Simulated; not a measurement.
Input:
A basis named .json is the Basis Set Exchange file of that set.

Input:
```yaml
crystal:
  periodic: [false, false, false]
  atoms:
    - {symbol: O, position_ang: [-1.66114469, 0.13057589, 0.03706797]}
    - {symbol: C, position_ang: [-0.58344504, -0.40829064, -0.06362926]}
    - {symbol: S, position_ang: [1.04936424, 0.08782104, 0.00532698]}
basis:
  gaussian:
    orbitals: cc-pV_Q+d_Z.json
hamiltonian:
  xc: pbe
total_charge: -1
magnetization: {spin_polarized: true, initial_magnetization: 1}
correlation: {method: rpa, electrons: outside_noble_gas}
```

Problem. Which total energy does the run end on?

Solution. -511.23426 Eh (RPA@PBE/cc-pV(Q+d)Z). The basis has 174 functions.
